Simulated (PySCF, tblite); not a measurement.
# glycidaldehyde (C3H4O2): isotopologues and vibrational averages

How do isotopes change the rotational constants and shieldings of glycidaldehyde (C3H4O2) (`O=C[C@H]1CO1`)?

Programs: PySCF 2.14.0 with density-fitted response routines of our own, and tblite 0.8.0. All values are computed, except where a source is named. Atoms count from 0 throughout.

## Step 1: The starting structure

9 atoms, charge 0, multiplicity 1; geometry from: force field or distance geometry start.

Bonds of the start (Å): C1–C2 1.46, C1–H5 1.06, C2–C3 1.60, C2–H6 1.09, C2–O4 1.39, C3–H7 1.09, C3–H8 1.06, C3–O4 1.44, O0–C1 1.28.

## Step 2: GFN2-xTB relaxation, lowest of a short conformer search

What the job is given:

```
{"job": {"xc": "GFN2-xTB", "basis": "xTB", "kind": "relax"}, "charge": 0, "multiplicity": 1}
O      2.220200     0.776000     0.319500
C      1.261000     0.149400    -0.249000
C      0.117300    -0.208200     0.590000
C     -1.189300    -0.030700    -0.307900
O     -0.742800    -1.261900     0.292500
H      1.317400    -0.215000    -1.241700
H      0.037100     0.177600     1.609600
H     -1.933000     0.559500     0.235800
H     -1.033700     0.077400    -1.349600
```

Run with:

```console
$ OMP_NUM_THREADS=1 python ens_run.py task.json out
```

This one command runs the whole study; its stages follow in the order run.

What it wrote:

```text
step      E/eV     max force
  0    -449.14343    6.061
  1    -449.45006    6.323
  2    -449.67020    1.614
  3    -449.72020    0.826
  4    -449.74809    0.484
  5    -449.76018    0.473
  6    -449.78075    0.351
  7    -449.79318    0.437
  8    -449.80854    0.369
  9    -449.82035    0.399
 10    -449.83184    0.315
 11    -449.83979    0.246
 12    -449.84499    0.211
 13    -449.84828    0.170
 14    -449.85090    0.143
 15    -449.85319    0.138
 16    -449.85530    0.153
 17    -449.85670    0.113
 18    -449.85734    0.060
 19    -449.85762    0.049
 20    -449.85782    0.039
 21    -449.85800    0.043
 22    -449.85818    0.052
 23    -449.85835    0.042
 24    -449.85849    0.037
 25    -449.85862    0.036
 26    -449.85876    0.041
 27    -449.85892    0.035
 28    -449.85907    0.035
 29    -449.85922    0.030
 30    -449.85934    0.040
 31    -449.85946    0.038
 32    -449.85957    0.027
 33    -449.85966    0.029
 34    -449.85974    0.023
 35    -449.85979    0.022
 36    -449.85982    0.016
 37    -449.85986    0.015
 38    -449.85989    0.017
 39    -449.85993    0.019
 40    -449.85998    0.020
 41    -449.86002    0.018
 42    -449.86008    0.020
 43    -449.86013    0.017
 44    -449.86016    0.015
 45    -449.86018    0.010
 46    -449.86019    0.011
 47    -449.86020    0.009
 48    -449.86021    0.006
 49    -449.86021    0.002
```

Gain 0.717 eV; displacement 0.16 Å root mean square.

## Step 3: Tight optimisation and Hessian

What the job is given:

```
{"job": {"xc": "B3LYP", "basis": "pcSseg-1", "grid": 2, "temperatures": [100, 1000], "kind": "geom"}, "charge": 0, "multiplicity": 1}
O      2.252160     0.804172     0.237073
C      1.358503     0.121331    -0.174747
C      0.065909    -0.085691     0.528637
C     -1.187181     0.022351    -0.246431
O     -0.686053    -1.205132     0.158558
H      1.419655    -0.420510    -1.137399
H      0.047922     0.182251     1.581959
H     -2.078906     0.372291     0.260924
H     -1.137761     0.232911    -1.309293
```

What it wrote:

```text
step   0  E = -7267.7998476 eV  max force = 1.60010
step   1  E = -7267.8407755 eV  max force = 0.15118
step   2  E = -7267.8413776 eV  max force = 0.07574
step   3  E = -7267.8416063 eV  max force = 0.01781
step   4  E = -7267.8416238 eV  max force = 0.01011
step   5  E = -7267.8416261 eV  max force = 0.00322
step   6  E = -7267.8416264 eV  max force = 0.00029
step   7  E = -7267.8416264 eV  max force = 0.00029
harmonic wavenumbers (cm-1): 130.2 309.0 353.1 508.5 851.0 867.3 898.9 1013.5 1091.6 1141.8 1151.3 1169.0 1247.6 1341.9 1424.0 1515.6 1811.4 2886.4 3073.3 3134.4 3165.1
```

Run time: 5.6 min. Hardware: 1 thread of Intel Xeon Platinum 8488C, shared host; peak memory 0.57 GiB.

## Step 4: Displacements along the modes, parent

What the job is given:

```
{"job": {"xc": "B3LYP", "basis": "pcSseg-1", "grid": 2, "temperatures": [100, 1000], "kind": "vib", "mass_numbers": [16, 12, 12, 12, 16, 1, 1, 1, 1]}, "charge": 0, "multiplicity": 1}
O      2.289459     0.751072     0.272672
C      1.364373     0.122853    -0.177265
C      0.060064    -0.049051     0.530279
C     -1.194603     0.023088    -0.249319
O     -0.671775    -1.225941     0.165943
H      1.410927    -0.384057    -1.169081
H      0.052643     0.214745     1.588272
H     -2.099501     0.355159     0.260796
H     -1.157342     0.216108    -1.323014
```

What it wrote:

```text
mode    cm-1    km/mol   phi_rrr   E(+)/cm-1  E(-)/cm-1
  1    130.22    12.65      -8.6      26.81      27.09
  2    309.03    20.63      18.0      56.88      55.48
  3    353.07     8.76     -21.4      63.54      65.22
  4    508.54     1.81     -43.4      90.06      93.06
  5    851.04    32.05    -112.6     149.29     157.49
  6    867.32    21.21      18.4     157.37     156.21
  7    898.91    32.71    -169.3     155.93     168.12
  8   1013.54    12.48       9.9     183.34     182.83
  9   1091.62     1.81       6.7     197.34     196.86
 10   1141.80     8.28     -35.4     204.65     207.20
 11   1151.34     1.44     -37.5     206.51     209.40
 12   1168.96    13.29     -38.1     209.35     212.07
 13   1247.65     8.96     135.6     229.92     219.95
 14   1341.94     4.85     -64.3     239.45     244.12
 15   1424.01     6.00     -19.6     255.74     257.24
 16   1515.58     2.33    -112.4     269.08     277.13
 17   1811.44   211.03    -564.9     306.70     347.24
 18   2886.43    77.95    1965.3     596.09     455.03
 19   3073.29    14.81   -1346.6     507.39     604.21
 20   3134.43     4.23   -1911.5     500.99     638.18
 21   3165.07    13.86    -291.8     562.13     583.11
```

Run time: 5.5 min. Hardware: 1 thread of Intel Xeon Platinum 8488C, shared host; peak memory 0.55 GiB.

## Step 5: Displacements along the modes, 13C at atom 1

The job, as its differences from that of step 4:

```diff
@@ -1,2 +1,2 @@
-{"job": {"xc": "B3LYP", "basis": "pcSseg-1", "grid": 2, "temperatures": [100, 1000], "kind": "vib", "mass_numbers": [16, 12, 12, 12, 16, 1, 1, 1, 1]}, "charge": 0, "multiplicity": 1}
+{"job": {"xc": "B3LYP", "basis": "pcSseg-1", "grid": 2, "temperatures": [100, 1000], "kind": "vib", "mass_numbers": [16, 13, 12, 12, 16, 1, 1, 1, 1]}, "charge": 0, "multiplicity": 1}
 O      2.289459     0.751072     0.272672
```

What it wrote:

```text
mode    cm-1    km/mol   phi_rrr   E(+)/cm-1  E(-)/cm-1
  1    129.25    12.53      -8.4      26.58      26.86
  2    306.77    20.52     -17.9      55.07      56.47
  3    351.31     8.68      20.9      64.84      63.20
  4    505.07     1.79      43.1      92.43      89.44
  5    850.18    31.72     -92.8     149.82     156.62
  6    862.54    21.88      19.7     156.53     155.27
  7    897.57    30.76    -174.5     155.50     168.08
  8   1001.86    14.67      12.0     181.36     180.68
  9   1087.63     1.58       2.5     196.52     196.34
 10   1132.96    10.99      73.4     206.80     201.47
 11   1150.52     0.96      41.0     209.55     206.41
 12   1165.91     8.79     -26.9     209.33     211.22
 13   1247.62     8.94     135.6     229.92     219.94
 14   1340.29     4.56      59.3     243.65     239.34
 15   1421.34     5.71     -11.4     255.55     256.46
 16   1515.57     2.32     112.4     277.13     269.07
 17   1768.95   200.43     550.5     339.04     299.54
 18   2877.88    75.38    1954.9     594.14     453.82
 19   3073.29    14.82   -1346.6     507.39     604.21
 20   3134.42     4.21   -1911.6     500.98     638.19
 21   3165.07    13.84    -291.8     562.13     583.11
```

Run time: 5.7 min. Hardware: 1 thread of Intel Xeon Platinum 8488C, shared host; peak memory 0.55 GiB.

## Step 6: Displacements along the modes, 2H at atom 7

The job, as its differences from that of step 5:

```diff
@@ -1,2 +1,2 @@
-{"job": {"xc": "B3LYP", "basis": "pcSseg-1", "grid": 2, "temperatures": [100, 1000], "kind": "vib", "mass_numbers": [16, 13, 12, 12, 16, 1, 1, 1, 1]}, "charge": 0, "multiplicity": 1}
+{"job": {"xc": "B3LYP", "basis": "pcSseg-1", "grid": 2, "temperatures": [100, 1000], "kind": "vib", "mass_numbers": [16, 12, 12, 12, 16, 1, 1, 2, 1]}, "charge": 0, "multiplicity": 1}
 O      2.289459     0.751072     0.272672
```

What it wrote:

```text
mode    cm-1    km/mol   phi_rrr   E(+)/cm-1  E(-)/cm-1
  1    128.75    12.42      -8.7      26.46      26.78
  2    302.79    19.74      17.2      55.73      54.39
  3    342.30     8.36      19.6      63.26      61.70
  4    506.86     1.38      44.4      92.79      89.72
  5    711.32    15.85     -47.3     127.20     130.43
  6    853.39    27.70     160.1     159.63     148.12
  7    879.31    18.75    -128.9     153.79     163.21
  8    912.11    21.43      86.5     167.50     161.35
  9   1023.21    10.22      -7.6     184.78     185.21
 10   1094.14    11.16     100.8     201.18     193.91
 11   1119.61     0.15     -38.2     201.26     204.11
 12   1147.71    18.27      73.4     209.46     204.25
 13   1235.57     7.44    -139.1     217.64     227.80
 14   1316.76     3.00     -26.0     236.36     238.24
 15   1386.52     0.79      39.0     251.34     248.47
 16   1441.20     9.11     -69.7     257.10     262.02
 17   1811.35   210.92    -565.2     306.67     347.24
 18   2297.52     9.32    1224.6     460.52     372.55
 19   2886.42    78.08   -1965.3     455.03     596.09
 20   3116.18    12.91   -1950.0     496.50     636.43
 21   3135.16     7.62    1948.6     639.80     499.94
```

Run time: 5.6 min. Hardware: 1 thread of Intel Xeon Platinum 8488C, shared host; peak memory 0.55 GiB.

## Step 7: Vibrational averages by isotopologue

What the job is given:

```
{"job": {"xc": "B3LYP", "basis": "pcSseg-1", "grid": 2, "temperatures": [100, 1000], "kind": "iso"}, "charge": 0, "multiplicity": 1}
O      2.289459     0.751072     0.272672
C      1.364373     0.122853    -0.177265
C      0.060064    -0.049051     0.530279
C     -1.194603     0.023088    -0.249319
O     -0.671775    -1.225941     0.165943
H      1.410927    -0.384057    -1.169081
H      0.052643     0.214745     1.588272
H     -2.099501     0.355159     0.260796
H     -1.157342     0.216108    -1.323014
```

What it wrote:

```text
parent
  Be/MHz 18432.989 3247.226 3117.068
  B0/MHz 18249.368 3230.46 3097.423
  ZPE/cm-1 14542.6
  <sigma>(0 K)/ppm -404.147 -29.929 119.640 128.366 272.807 21.962 28.014 27.876 28.021
13C at atom 1
  Be/MHz 18346.101 3224.669 3098.499
  B0/MHz 18163.615 3208.098 3079.057
  ZPE/cm-1 14493.0
  <sigma>(0 K)/ppm -403.776 -29.867 119.658 128.371 272.832 21.966 28.014 27.876 28.021
2H at atom 7
  Be/MHz 17375.608 3149.108 3005.1
  B0/MHz 17206.366 3132.888 2986.088
  ZPE/cm-1 13824.1
  <sigma>(0 K)/ppm -404.143 -29.949 119.709 128.722 273.319 21.961 28.018 28.009 28.034
```

Rotational constants (MHz) at equilibrium and in the ground state:

```
 isotopologue                       Be                       B0  zero-point change (cm⁻¹)
       parent  18433.0, 3247.2, 3117.1  18249.4, 3230.5, 3097.4                       0.0
13C at atom 1  18346.1, 3224.7, 3098.5  18163.6, 3208.1, 3079.1                     -49.6
 2H at atom 7  17375.6, 3149.1, 3005.1  17206.4, 3132.9, 2986.1                    -718.5
```

Shieldings of the first species (ppm): at equilibrium, the vibrational parts at 0 K, and the averages:

```
atom  equilibrium  anharmonic  harmonic      0 K    100 K   1000 K
  O0      -388.84        2.46    -17.76  -404.15  -404.40  -418.38
  C1       -26.84        0.48     -3.56   -29.93   -29.92   -30.74
  C2       123.73       -1.64     -2.46   119.64   119.63   117.62
  C3       132.93       -1.24     -3.32   128.37   128.34   126.20
  O4       288.95       -3.11    -13.03   272.81   272.77   262.43
  H5        22.42       -0.06     -0.39    21.96    21.96    21.66
  H6        28.66       -0.20     -0.44    28.01    28.01    27.79
  H7        28.51       -0.15     -0.48    27.88    27.88    27.73
  H8        28.66       -0.18     -0.46    28.02    28.02    27.84
```

Isotope effects on the shieldings at 0 K (ppb; positive means more shielded):

```
atom  13C at atom 1  2H at atom 7
  O0            371             4
  C1             62           -20
  C2             18            69
  C3              5           356
  O4             25           511
  H5              4            -1
  H6              1             4
  H7              0           133
  H8              0            13
```

## Step 8: Summary of results

| quantity | value |
| --- | --- |
| point group | C1 |
| B0 of the first species | 18249.4, 3230.5, 3097.4 MHz |
| zero-point energy | 14543 cm⁻¹ |
| zero-point change of σ(O4) | -16.14 ppm |

What this shows: Zero-point motion changes the shielding of O4 most, by -16.14 ppm. The largest secondary isotope effect is 511 ppb on O4, 2 bonds from the change (2H at atom 7). The job flags a low mode; perturbation theory is less sure for low modes. Internal rotors are held in one well.
